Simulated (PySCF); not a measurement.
# BH3 (borane) at MP2/cc-pVDZ

What is the vertical singlet–triplet gap of BH3 (borane) at MP2/cc-pVDZ? 

Program for the calculation: PySCF 2.14.0.

## (1) The structure to begin with

The species is BH3 (4 atoms), meant as a singlet with charge 0. SMILES: `B`. The shape is that of a PBE0-D4/def2-TZVP optimisation.

Bond lengths: B1–H2 1.193 Å, B1–H3 1.193 Å, B1–H4 1.193 Å. Angles: H2–B1–H3 120.0°, H2–B1–H4 120.0°, H3–B1–H4 120.0°.

## (2) A single-point energy at MP2/cc-pVDZ

File mol.xyz:

```xyz
4
BH3
B      0.013900    -0.015100    -0.005100
H      0.982200     0.381700     0.568800
H     -0.276200    -1.171800     0.043000
H     -0.664400     0.744900    -0.626900
```

File job.py:

```python
from pyscf import gto, scf, mp

mol = gto.Mole()
mol.atom = 'mol.xyz'
mol.spin = 0
mol.verbose = 4
mol.basis = 'cc-pvdz'
mol.max_memory = 1860
mol.charge = 0
mol.build()

mf = scf.RHF(mol)
mf.conv_tol = 1e-10
mf.kernel()
if not mf.converged:
    mf = mf.newton().run(mf.mo_coeff, mf.mo_occ)

pt = mp.MP2(mf, frozen=1).run()
e_final = pt.e_tot
print('Final energy', e_final)
```

The run is started by

```bash
OMP_NUM_THREADS=1 python job.py
```

Standard output:

```text
PySCF version 2.14.0

[INPUT] num. atoms = 4
[INPUT] num. electrons = 8
[INPUT] charge = 0
[INPUT] spin (= nelec alpha-beta = 2S) = 0
[INPUT] symmetry False subgroup None
[INPUT] Mole.unit = angstrom
[INPUT] Symbol           X                Y                Z      unit          X                Y                Z       unit  Magmom
[INPUT]  1 B      0.013900000000  -0.015100000000  -0.005100000000 AA    0.026267193131  -0.028534864481  -0.009637603235 Bohr   0.0
[INPUT]  2 H      0.982200000000   0.381700000000   0.568800000000 AA    1.856088999548   0.721308461746   1.074876219653 Bohr   0.0
[INPUT]  3 H     -0.276200000000  -1.171800000000   0.043000000000 AA   -0.521942355605  -2.214381072765   0.081258223356 Bohr   0.0
[INPUT]  4 H     -0.664400000000   0.744900000000  -0.626900000000 AA   -1.255534037161   1.407656990189  -1.184669307490 Bohr   0.0

nuclear repulsion = 7.41883823828152
number of shells = 14
number of NR pGTOs = 47
number of NR cGTOs = 29
basis = cc-pvdz
ecp = {}

******** <class 'pyscf.scf.hf.RHF'> ********
method = RHF
initial guess = minao
damping factor = 0
level_shift factor = 0
DIIS = <class 'pyscf.scf.diis.CDIIS'>
diis_start_cycle = 1
diis_space = 8
diis_damp = 0
SCF conv_tol = 1e-10
SCF conv_tol_grad = None
SCF max_cycles = 50
direct_scf = True
direct_scf_tol = 1e-13
Set gradient conv threshold to 1e-05
Initial guess from minao.
init E= -26.1145710487665
  HOMO = -0.378058952110284  LUMO = -0.0202591927811722  gap/eV = 9.73623
cycle= 1 E= -26.3749453345762  delta_E= -0.26  |g|= 0.183  |ddm|= 1.35
  HOMO = -0.511666486848973  LUMO = 0.0487423675658079  gap/eV = 15.24950
cycle= 2 E= -26.38990603447  delta_E= -0.015  |g|= 0.0416  |ddm|= 0.217
  HOMO = -0.491957382740629  LUMO = 0.0725730868193861  gap/eV = 15.36166
cycle= 3 E= -26.3907349212675  delta_E= -0.000829  |g|= 0.00801  |ddm|= 0.0527
  HOMO = -0.495731539083861  LUMO = 0.0694025546347743  gap/eV = 15.37808
cycle= 4 E= -26.3907727127975  delta_E= -3.78e-05  |g|= 0.00069  |ddm|= 0.0152
  HOMO = -0.495791329305425  LUMO = 0.0693649763796924  gap/eV = 15.37869
cycle= 5 E= -26.3907730348251  delta_E= -3.22e-07  |g|= 8.37e-05  |ddm|= 0.00187
  HOMO = -0.495789400081407  LUMO = 0.0693783682772122  gap/eV = 15.37900
cycle= 6 E= -26.3907730401807  delta_E= -5.36e-09  |g|= 1.13e-05  |ddm|= 0.000303
  HOMO = -0.495786862422289  LUMO = 0.0693785649956804  gap/eV = 15.37893
cycle= 7 E= -26.3907730402842  delta_E= -1.03e-10  |g|= 6.5e-07  |ddm|= 5.52e-05
  HOMO = -0.495787015326475  LUMO = 0.0693786880876877  gap/eV = 15.37894
cycle= 8 E= -26.3907730402845  delta_E= -2.91e-13  |g|= 3.5e-08  |ddm|= 3e-06
  HOMO = -0.495786983037366  LUMO = 0.0693786838583836  gap/eV = 15.37894
Extra cycle  E= -26.3907730402845  delta_E= 2.84e-14  |g|= 6.67e-09  |ddm|= 1.01e-07
converged SCF energy = -26.3907730402845

******** <class 'pyscf.mp.mp2.RMP2'> ********
nocc = 3, nmo = 28
frozen orbitals 1
E(RMP2) = -26.4828450925065  E_corr = -0.0920720522220417
E(SCS-RMP2) = -26.4932001665851  E_corr = -0.102427126300658
E_corr(same-spin) = -0.00929923426822138
E_corr(oppo-spin) = -0.0827728179538203
Final energy -26.48284509250649
```

Run time: 0.81 s. Hardware: 1 thread of Arm Neoverse V1, shared host; peak memory 0.12 GiB.

## (3) The triplet, same level

File job.py:

```python
from pyscf import gto, scf, mp

mol = gto.M(
    atom=[
    ('B', (0.013900, -0.015100, -0.005100)),
    ('H', (0.982200, 0.381700, 0.568800)),
    ('H', (-0.276200, -1.171800, 0.043000)),
    ('H', (-0.664400, 0.744900, -0.626900)),
],
    verbose=3,
    spin=2,
    max_memory=1860,
    basis='cc-pvdz',
)

myscf = scf.UHF(mol)
myscf.conv_tol = 1e-10
myscf.kernel()
if not myscf.converged:
    myscf = myscf.newton().run(myscf.mo_coeff, myscf.mo_occ)

pt = mp.MP2(myscf, frozen=1).run()
etot = pt.e_tot
print(f'total energy: {etot:.8f} hartree')
```

The run is started by

```bash
OMP_NUM_THREADS=1 python job.py
```

Standard output:

```text
WARN: HOMO -0.0202591927811722 >= LUMO -0.378058952110284

converged SCF energy = -26.1928339023758  <S^2> = 2.0248639  2S+1 = 3.0165304
E(UMP2) = -26.2806399860172  E_corr = -0.0878060836413692
E(SCS-UMP2) = -26.2852471967592  E_corr = -0.092413294383319
total energy: -26.28063999 hartree
```

Run time: 0.85 s. Hardware: 1 thread of Arm Neoverse V1, shared host; peak memory 0.12 GiB.

## (4) Results

At MP2/cc-pVDZ, 1 core orbital frozen:

| quantity | value |
| --- | --- |
| singlet: total energy | -26.48285 Eh |
| singlet: dipole moment (Hartree–Fock density) | 0.00 D |
| singlet: HOMO energy (Hartree–Fock orbitals) | -13.49 eV |
| singlet: LUMO energy (Hartree–Fock orbitals) | 1.89 eV |
| singlet: HOMO–LUMO gap (Hartree–Fock orbitals) | 15.38 eV |
| singlet: correlation energy (1 core orbital frozen) | -92.1 mEh |
| triplet: total energy | -26.28064 Eh |
| triplet: dipole moment (Hartree–Fock density) | 1.08 D |
| triplet: HOMO energy (Hartree–Fock orbitals) (highest over α and β) | -7.83 eV |
| triplet: LUMO energy (Hartree–Fock orbitals) (lowest over α and β) | -2.93 eV |
| triplet: correlation energy (1 core orbital frozen) | -87.8 mEh |
| triplet: ⟨S²⟩ of the reference determinant | 2.025 |
| vertical energy of the triplet above the singlet | 5.502 eV |

At this shape the triplet lies 5.50 eV (531 kJ/mol) above the singlet.
